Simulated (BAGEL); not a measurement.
**C2H2FOS+ (SMILES [O+]#CSCF) at HF/6-31G(d) (density fitting with qzvpp-jkfit, spherical functions)**

What is the vertical ionisation energy of C2H2FOS+ at HF/6-31G* (density fitting with qzvpp-jkfit, spherical functions)? 

Program for the calculation: BAGEL 1.2.2.

7 further runs of the same task are left out: 7 set aside as unsound or not needed.

## (1) The structure to begin with

C2H2FOS+ has 7 atoms, charge +1, and is taken as a singlet. As SMILES, `[O+]#CSCF`. The coordinates come from a GFN2-xTB relaxation. This is one conformer, not always the lowest.

Bond lengths: O1–C2 1.131 Å, C2–S3 1.603 Å, S3–C4 1.945 Å, C4–F5 1.315 Å, C4–H6 1.095 Å, C4–H7 1.095 Å. Angles: O1–C2–S3 176.4°, C2–S3–C4 100.3°, S3–C4–F5 104.3°, S3–C4–H6 107.8°, S3–C4–H7 107.9°, F5–C4–H6 110.4°, F5–C4–H7 110.4°, H6–C4–H7 115.5°.

## (2) The energy at HF/6-31G(d) (density fitting with qzvpp-jkfit, spherical functions)

The input, job.json:

```json
{ "bagel" : [

{
  "title" : "molecule",
  "basis" : "6-31gs.json",
  "df_basis" : "qzvpp-jkfit",
  "angstrom" : "true",
  "geometry" : [
    { "atom" : "O", "xyz" : [       1.153380,      -2.061240,       1.320330 ] },
    { "atom" : "C", "xyz" : [       0.313410,      -1.527110,       0.783540 ] },
    { "atom" : "S", "xyz" : [      -0.933810,      -0.852070,       0.037060 ] },
    { "atom" : "C", "xyz" : [      -0.163870,       0.869330,      -0.439380 ] },
    { "atom" : "F", "xyz" : [      -1.126730,       1.487850,      -1.086250 ] },
    { "atom" : "H", "xyz" : [       0.072350,       1.398170,       0.489870 ] },
    { "atom" : "H", "xyz" : [       0.685270,       0.685070,      -1.105170 ] }
  ]
},

{ "title" : "hf", "charge" : 1 },

{ "title" : "print", "file" : "orbitals.molden", "orbitals" : "true" }

]}
```

The basis set 6-31G* is read from a file made from the Basis Set Exchange's data (not shown).

Started as:

```bash
$ BAGEL_NUM_THREADS=1 BAGEL job.json > job.out
```

Output:

```text
* using 1 threads per process

  ===============================================================
  ===============================================================

  *** Geometry ***

  { "atom" : "O", "xyz" : [      2.179572,     -3.895179,      2.495062 ] },
  { "atom" : "C", "xyz" : [      0.592259,     -2.885820,      1.480676 ] },
  { "atom" : "S", "xyz" : [     -1.764645,     -1.610179,      0.070033 ] },
  { "atom" : "C", "xyz" : [     -0.309669,      1.642796,     -0.830308 ] },
  { "atom" : "F", "xyz" : [     -2.129211,      2.811629,     -2.052715 ] },
  { "atom" : "H", "xyz" : [      0.136722,      2.642158,      0.925720 ] },
  { "atom" : "H", "xyz" : [      1.294973,      1.294595,     -2.088469 ] },

  Number of auxiliary basis functions:      468

  Since a DF basis is specified, we compute 2- and 3-index integrals:
    o Being stored without compression. Storage requirement is 0.023 GB

  Number of basis functions:       78
  Number of electrons      :       47

    * METHOD: MOLECULE                             0.22

  *** RHF ***

  === Nuclear Repulsion ===
   207.3863088261

      * DIIS with orbital gradients will be used.

  === RHF iteration (6-31gs.json) ===
      0       -648.09852552          0.02521102           0.06
      1       -648.17803644          0.02360269           0.06
      2       -648.37190535          0.00240014           0.05
      3       -648.37479709          0.00125425           0.06
      4       -648.37552858          0.00022332           0.06
      5       -648.37559179          0.00008578           0.05
      6       -648.37560102          0.00003559           0.05
      7       -648.37560311          0.00001367           0.06
      8       -648.37560344          0.00000657           0.05
      9       -648.37560352          0.00000257           0.06
     10       -648.37560353          0.00000075           0.05
     11       -648.37560354          0.00000038           0.05
     12       -648.37560354          0.00000015           0.05
     13       -648.37560354          0.00000006           0.05
     14       -648.37560354          0.00000002           0.06
     15       -648.37560354          0.00000001           0.06
     16       -648.37560354          0.00000001           0.05
    * SCF iteration converged.

    * Permanent dipole moment:
           (   -0.661154,     0.219793,    -0.357651) a.u.

    * METHOD: HF                                   1.09

    * METHOD: PRINT                                0.02

  ===============================================================
```

Run time: 1.4 s. Hardware: 1 thread of Arm Neoverse V1, shared host; peak memory 0.11 GiB.

## (3) Doublet [C2H2FOS]2+

The input, input.json:

```json
{ "bagel": [

{
  "title": "molecule",
  "basis": "6-31gs.json",
  "df_basis": "qzvpp-jkfit",
  "angstrom": true,
  "geometry": [
    { "atom": "O", "xyz": [    1.153380,   -2.061240,    1.320330 ] },
    { "atom": "C", "xyz": [    0.313410,   -1.527110,    0.783540 ] },
    { "atom": "S", "xyz": [   -0.933810,   -0.852070,    0.037060 ] },
    { "atom": "C", "xyz": [   -0.163870,    0.869330,   -0.439380 ] },
    { "atom": "F", "xyz": [   -1.126730,    1.487850,   -1.086250 ] },
    { "atom": "H", "xyz": [    0.072350,    1.398170,    0.489870 ] },
    { "atom": "H", "xyz": [    0.685270,    0.685070,   -1.105170 ] }
  ]
},
{
  "title": "uhf",
  "charge": 2,
  "nopen": 1
},
{
  "title": "print",
  "file": "orbitals.molden",
  "orbitals": true
}

]}
```

The basis set 6-31G* is read from a file made from the Basis Set Exchange's data (not shown).

Started as:

```bash
$ BAGEL_NUM_THREADS=1 BAGEL input.json > input.out
```

Output:

```text
* using 1 threads per process

  ===============================================================
  ===============================================================

  *** Geometry ***

  { "atom" : "O", "xyz" : [      2.179572,     -3.895179,      2.495062 ] },
  { "atom" : "C", "xyz" : [      0.592259,     -2.885820,      1.480676 ] },
  { "atom" : "S", "xyz" : [     -1.764645,     -1.610179,      0.070033 ] },
  { "atom" : "C", "xyz" : [     -0.309669,      1.642796,     -0.830308 ] },
  { "atom" : "F", "xyz" : [     -2.129211,      2.811629,     -2.052715 ] },
  { "atom" : "H", "xyz" : [      0.136722,      2.642158,      0.925720 ] },
  { "atom" : "H", "xyz" : [      1.294973,      1.294595,     -2.088469 ] },

  Number of auxiliary basis functions:      468

  Since a DF basis is specified, we compute 2- and 3-index integrals:
    o Being stored without compression. Storage requirement is 0.023 GB

  Number of basis functions:       78
  Number of electrons      :       47

    * METHOD: MOLECULE                             0.22

  *** Open-shell HF ***

  === Nuclear Repulsion ===
   207.3863088261

      * DIIS with orbital gradients will be used.

  === UHF iteration (6-31gs.json) ===
      0       -647.33743561          0.05867883           0.11
      1       -647.40516312          0.06165157           0.11
      2       -647.45653049          0.05633640           0.11
      3       -647.74988894          0.00367762           0.11
      4       -647.75385903          0.00185938           0.11
      5       -647.75556882          0.00077225           0.11
      6       -647.75653653          0.00042197           0.11
      7       -647.75719299          0.00032224           0.11
      8       -647.75780593          0.00026706           0.11
      9       -647.75826246          0.00025689           0.11
     10       -647.75924647          0.00017587           0.11
     11       -647.75984232          0.00013189           0.11
     12       -647.75985776          0.00003789           0.11
     13       -647.75986666          0.00001919           0.11
     14       -647.75987261          0.00001264           0.11
     15       -647.75987661          0.00001004           0.10
     16       -647.75988086          0.00001061           0.10
     17       -647.75988269          0.00000913           0.10
     18       -647.75988817          0.00000943           0.11
     19       -647.75988942          0.00000825           0.10
     20       -647.75988942          0.00000809           0.11
     21       -647.75988568          0.00000858           0.11
     22       -647.75989384          0.00000618           0.11
     23       -647.75989391          0.00000320           0.11
     24       -647.75989507          0.00000252           0.11
     25       -647.75989510          0.00000173           0.11
     26       -647.75989512          0.00000115           0.11
     27       -647.75989511          0.00000037           0.11
     28       -647.75989513          0.00000011           0.11
     29       -647.75989513          0.00000008           0.11
     30       -647.75989513          0.00000002           0.11
     31       -647.75989513          0.00000001           0.11
     32       -647.75989513          0.00000001           0.11
    * SCF iteration converged.

    * S^2 (UHF) is 0.9179

    * Permanent dipole moment:
           (   -0.722912,     0.974804,    -0.720210) a.u.

    * METHOD: UHF                                  3.66

    * METHOD: PRINT                                0.02

  ===============================================================
```

It took 4.2 s on 1 thread of Arm Neoverse V1, shared host; peak memory 0.11 GiB.

## (4) What came out

Level: HF/6-31G* (density fitting with qzvpp-jkfit, spherical functions).

```
                                            quantity          value
                      singlet C2H2FOS+: total energy  -648.37560 Eh
                       singlet C2H2FOS+: HOMO energy      -18.20 eV
                       singlet C2H2FOS+: LUMO energy       -4.91 eV
                     singlet C2H2FOS+: HOMO–LUMO gap       13.29 eV
                   doublet [C2H2FOS]2+: total energy  -647.75990 Eh
                           doublet [C2H2FOS]2+: ⟨S²⟩          0.918
vertical ionisation energy (to the doublet dication)      16.754 eV
```

What this shows: Removing an electron at fixed nuclei costs 16.75 eV (386 kcal/mol). −ε(HOMO) before ionisation, 18.20 eV, is 1.44 eV above this ionisation energy. ⟨S²⟩ (doublet [C2H2FOS]2+) is 0.92 where a pure doublet has 0.75: the reference is spin-contaminated.
